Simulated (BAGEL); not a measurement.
# C3H5O− (SMILES [O-]C1CC1) at HF/3-21G (density fitting with qzvpp-jkfit)

What is the vertical ionisation energy of C3H5O− at HF/3-21G (density fitting with qzvpp-jkfit)? 

The results are computed with BAGEL 1.2.2.

**1. Starting point**

C3H5O−: 9 atoms, total charge -1, spin state singlet. SMILES: `[O-]C1CC1`. Geometry: relaxed at GFN2-xTB.

Bond lengths: O1–C2 1.285 Å, C2–C3 1.541 Å, C2–C4 1.541 Å, C3–C4 1.516 Å, C2–H5 1.135 Å, C3–H6 1.083 Å, C3–H7 1.087 Å, C4–H8 1.083 Å, C4–H9 1.087 Å. Some angles: O1–C2–C3 125.3°, O1–C2–C4 125.3°, C3–C2–C4 58.9°, C2–C3–C4 60.5°, C2–C4–C3 60.5°, O1–C2–H5 116.7°, C3–C2–H5 108.8°, C4–C2–H5 108.8°, C2–C3–H6 118.6°, C2–C3–H7 120.4°.

**2. A single-point energy at HF/3-21G (density fitting with qzvpp-jkfit)**

job.json

```json
{ "bagel" : [

{
  "title" : "molecule",
  "basis" : "3-21g",
  "df_basis" : "qzvpp-jkfit",
  "angstrom" : "true",
  "geometry" : [
    { "atom" : "O", "xyz" : [   -0.641770,   -0.327580,   -1.870090 ] },
    { "atom" : "C", "xyz" : [   -0.403590,    0.272950,   -0.759040 ] },
    { "atom" : "C", "xyz" : [    0.865710,    0.092060,    0.095200 ] },
    { "atom" : "C", "xyz" : [   -0.470060,   -0.376770,    0.636540 ] },
    { "atom" : "H", "xyz" : [   -0.747830,    1.351170,   -0.677660 ] },
    { "atom" : "H", "xyz" : [    1.572050,   -0.680480,   -0.183650 ] },
    { "atom" : "H", "xyz" : [    1.330930,    0.948390,    0.577470 ] },
    { "atom" : "H", "xyz" : [   -0.614600,   -1.448410,    0.703410 ] },
    { "atom" : "H", "xyz" : [   -0.890830,    0.168670,    1.477820 ] }
  ]
},
{
  "title" : "hf",
  "charge" : -1
},
{
  "title" : "print",
  "file" : "orbitals.molden",
  "orbitals" : "true"
}

]}
```

On the command line:

```sh
$ BAGEL_NUM_THREADS=1 BAGEL job.json > job.out
```

Standard output:

```text
* using 1 threads per process

  ===============================================================
  ===============================================================

  *** Geometry ***

  { "atom" : "O", "xyz" : [     -1.212770,     -0.619036,     -3.533958 ] },
  { "atom" : "C", "xyz" : [     -0.762675,      0.515801,     -1.434378 ] },
  { "atom" : "C", "xyz" : [      1.635955,      0.173968,      0.179902 ] },
  { "atom" : "C", "xyz" : [     -0.888285,     -0.711992,      1.202886 ] },
  { "atom" : "H", "xyz" : [     -1.413194,      2.553341,     -1.280592 ] },
  { "atom" : "H", "xyz" : [      2.970744,     -1.285921,     -0.347048 ] },
  { "atom" : "H", "xyz" : [      2.515093,      1.792197,      1.091260 ] },
  { "atom" : "H", "xyz" : [     -1.161426,     -2.737098,      1.329252 ] },
  { "atom" : "H", "xyz" : [     -1.683425,      0.318740,      2.792675 ] },

  Number of auxiliary basis functions:      392

  Since a DF basis is specified, we compute 2- and 3-index integrals:
    o Being stored without compression. Storage requirement is 0.007 GB

  Number of basis functions:       46
  Number of electrons      :       31

    * METHOD: MOLECULE                             0.11

  *** RHF ***

  === Nuclear Repulsion ===
   115.6336986156

      * DIIS with orbital gradients will be used.

  === RHF iteration (3-21g) ===
      0       -189.99641002          0.03091496           0.02
      1       -190.12461356          0.01693582           0.02
      2       -190.17609023          0.00303647           0.02
      3       -190.17783386          0.00088991           0.02
      4       -190.17800238          0.00017701           0.02
      5       -190.17801375          0.00003179           0.02
      6       -190.17801421          0.00000956           0.02
      7       -190.17801424          0.00000261           0.02
      8       -190.17801424          0.00000037           0.02
      9       -190.17801424          0.00000010           0.02
     10       -190.17801424          0.00000004           0.02
     11       -190.17801424          0.00000001           0.02
     12       -190.17801424          0.00000000           0.02
    * SCF iteration converged.

    * Permanent dipole moment:
           (   -0.528599,    -0.243661,    -1.517968) a.u.

    * METHOD: HF                                   0.34

    * METHOD: PRINT                                0.00

  ===============================================================
```

It took 0.63 s on 1 thread of Arm Neoverse V2, shared host; peak memory 0.083 GiB.

**3. Doublet neutral C3H5O**

job.json, as its differences from that of step 2:

```diff
@@ -6,3 +6,3 @@
   "df_basis" : "qzvpp-jkfit",
-  "angstrom" : "true",
+  "angstrom" : true,
   "geometry" : [
@@ -20,4 +20,4 @@
 {
-  "title" : "hf",
-  "charge" : -1
+  "title" : "uhf",
+  "nopen" : 1
 },
@@ -26,3 +26,3 @@
   "file" : "orbitals.molden",
-  "orbitals" : "true"
+  "orbitals" : true
 }
```

On the command line:

```sh
$ BAGEL_NUM_THREADS=1 BAGEL job.json > job.out
```

Standard output:

```text
* using 1 threads per process

  ===============================================================
  ===============================================================

  *** Geometry ***

  { "atom" : "O", "xyz" : [     -1.212770,     -0.619036,     -3.533958 ] },
  { "atom" : "C", "xyz" : [     -0.762675,      0.515801,     -1.434378 ] },
  { "atom" : "C", "xyz" : [      1.635955,      0.173968,      0.179902 ] },
  { "atom" : "C", "xyz" : [     -0.888285,     -0.711992,      1.202886 ] },
  { "atom" : "H", "xyz" : [     -1.413194,      2.553341,     -1.280592 ] },
  { "atom" : "H", "xyz" : [      2.970744,     -1.285921,     -0.347048 ] },
  { "atom" : "H", "xyz" : [      2.515093,      1.792197,      1.091260 ] },
  { "atom" : "H", "xyz" : [     -1.161426,     -2.737098,      1.329252 ] },
  { "atom" : "H", "xyz" : [     -1.683425,      0.318740,      2.792675 ] },

  Number of auxiliary basis functions:      392

  Since a DF basis is specified, we compute 2- and 3-index integrals:
    o Being stored without compression. Storage requirement is 0.007 GB

  Number of basis functions:       46
  Number of electrons      :       31

    * METHOD: MOLECULE                             0.11

  *** Open-shell HF ***

  === Nuclear Repulsion ===
   115.6336986156

      * DIIS with orbital gradients will be used.

  === UHF iteration (3-21g) ===
      0       -190.01032011          0.05377942           0.04
      1       -190.10933765          0.04165308           0.04
      2       -190.15774143          0.02918321           0.04
      3       -190.19991383          0.00545161           0.04
      4       -190.21059944          0.00296274           0.04
      5       -190.21387172          0.00080732           0.04
      6       -190.21403545          0.00013329           0.04
      7       -190.21406224          0.00005097           0.04
      8       -190.21407293          0.00002994           0.04
      9       -190.21407652          0.00001864           0.04
     10       -190.21407925          0.00001268           0.04
     11       -190.21408040          0.00000560           0.04
     12       -190.21408050          0.00000198           0.04
     13       -190.21408051          0.00000078           0.04
     14       -190.21408051          0.00000024           0.04
     15       -190.21408051          0.00000010           0.04
     16       -190.21408051          0.00000006           0.04
     17       -190.21408051          0.00000005           0.04
     18       -190.21408051          0.00000004           0.04
     19       -190.21408051          0.00000004           0.04
     20       -190.21408051          0.00000004           0.04
     21       -190.21408051          0.00000003           0.04
     22       -190.21408051          0.00000002           0.04
     23       -190.21408051          0.00000001           0.04
     24       -190.21408051          0.00000001           0.04
    * SCF iteration converged.

    * S^2 (UHF) is 0.7721

    * Permanent dipole moment:
           (   -0.296138,    -0.191966,    -0.896611) a.u.

    * METHOD: UHF                                  1.06

    * METHOD: PRINT                                0.00

  ===============================================================
```

Run time: 1.3 s. Hardware: 1 thread of Arm Neoverse V2, shared host; peak memory 0.083 GiB.

**4. Results**

Level: HF/3-21G (density fitting with qzvpp-jkfit).

| quantity | value |
| --- | --- |
| singlet C3H5O−: total energy | -190.17801 Eh |
| singlet C3H5O−: HOMO energy | -1.33 eV |
| singlet C3H5O−: LUMO energy | 12.52 eV |
| singlet C3H5O−: HOMO–LUMO gap (to an unbound level, set by the basis) | 13.84 eV |
| doublet neutral C3H5O: total energy | -190.21408 Eh |
| doublet neutral C3H5O: dipole moment | 2.45 D |
| doublet neutral C3H5O: ⟨S²⟩ | 0.772 |
| vertical detachment energy (to the doublet neutral) | -0.981 eV |

What this shows: The species is unbound against losing an electron at this level, by 0.98 eV (−94.7 kJ/mol); missing correlation or diffuse functions can give that sign where the real anion is bound.
